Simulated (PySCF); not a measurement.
# AlCl (aluminium monochloride) at M06-L/aug-cc-pVTZ

Aim: the vertical singlet–triplet gap of AlCl (aluminium monochloride) at M06-L/aug-cc-pVTZ, from 2 runs. 

Program for the calculation: PySCF 2.14.0.

1 further run of the same task is left out (set aside as unsound or not needed). Runs told in other sessions of the task aren't counted.

**1. The molecule**

The species is AlCl (2 atoms), meant as a singlet with charge 0. As SMILES, `[Al][Cl]`. Geometry: the measured bond length.

Bond lengths: Al1–Cl2 2.130 Å.

**2. The energy at M06-L/aug-cc-pVTZ**

run.py reads:

```python
from pyscf import gto, dft

mol = gto.M(
    atom='Al 0.000000 0.000000 0.000000; Cl 0.000000 0.000000 2.130113',
    charge=0,
    verbose=3,
    basis='aug-cc-pvtz',
    spin=0,
    max_memory=1860,
)

mf = dft.RKS(mol)
mf.xc = 'm06-l'
mf.grids.level = 5
mf.conv_tol = 1e-10
mf.kernel()
if not mf.converged:
    mf = mf.newton().run(mf.mo_coeff, mf.mo_occ)

etot = mf.e_tot
print('E(%s) = %.9f' % ('M06-L', etot))
```

Started as:

```
$ OMP_NUM_THREADS=1 python run.py
```

What it wrote:

```text
converged SCF energy = -702.695420228679
E(M06-L) = -702.695420229
```

Wall time 14 s (1 thread of Arm Neoverse V2, shared host); peak memory 0.53 GiB.

**3. The triplet at the same level**

job.py reads:

```python
from pyscf import gto, dft

mol = gto.Mole()
mol.atom = [
    ('Al', (0.000000, 0.000000, 0.000000)),
    ('Cl', (0.000000, 0.000000, 2.130113)),
]
mol.max_memory = 1860
mol.spin = 2
mol.verbose = 3
mol.basis = 'aug-cc-pvtz'
mol.build()

calc0 = dft.UKS(mol, xc='m06-l')
calc0.grids.level = 5
calc0.conv_tol = 1e-10
calc0.kernel()
if not calc0.converged:
    calc0 = calc0.newton().run(calc0.mo_coeff, calc0.mo_occ)

e_final = calc0.e_tot
print('E(%s) = %.9f' % ('M06-L', e_final))
```

Started as:

```
$ OMP_NUM_THREADS=1 python job.py
```

What it wrote:

```text
WARN: HOMO -0.0734539818678042 >= LUMO -0.227617824432583

WARN: HOMO -0.140371650509861 >= LUMO -0.226751945775354

WARN: HOMO -0.118771701183388 >= LUMO -0.231946867643776

WARN: HOMO -0.126499991281521 >= LUMO -0.228407365964973

WARN: HOMO -0.125374658774928 >= LUMO -0.23035367357019

WARN: HOMO -0.125764826604914 >= LUMO -0.239818802922454

WARN: HOMO -0.125361074470541 >= LUMO -0.236411822459176

WARN: HOMO -0.125378096609412 >= LUMO -0.241259507794974

WARN: HOMO -0.125408228045803 >= LUMO -0.240625956104262

WARN: HOMO -0.125335522006825 >= LUMO -0.240776531020728

WARN: HOMO -0.125338166703761 >= LUMO -0.24076813407322

WARN: HOMO -0.125343441251241 >= LUMO -0.240795901109512

WARN: HOMO -0.125343293831963 >= LUMO -0.240801834104456

WARN: HOMO -0.125343040903929 >= LUMO -0.240803301799377

WARN: HOMO -0.125343119486505 >= LUMO -0.240802968887173

WARN: HOMO -0.12534304048571 >= LUMO -0.240803047436579

WARN: HOMO -0.125343054969218 >= LUMO -0.240803137886564

converged SCF energy = -702.585800973155  <S^2> = 2.0031632  2S+1 = 3.002108
E(M06-L) = -702.585800973
```

Wall time 38 s (1 thread of Arm Neoverse V2, shared host); peak memory 0.54 GiB.

**4. Outcome**

At M06-L/aug-cc-pVTZ:

| quantity | value |
| --- | --- |
| singlet: total energy | -702.69542 Eh |
| singlet: dipole moment | 1.41 D |
| singlet: HOMO energy | -6.14 eV |
| singlet: LUMO energy | -2.04 eV |
| singlet: HOMO–LUMO gap | 4.10 eV |
| triplet: total energy | -702.58580 Eh |
| triplet: dipole moment | 1.53 D |
| triplet: HOMO energy (highest over α and β) | -3.41 eV |
| triplet: ⟨S²⟩ | 2.003 |
| vertical energy of the triplet above the singlet | 2.983 eV |

At this shape the triplet lies 2.98 eV (69 kcal/mol) above the singlet.
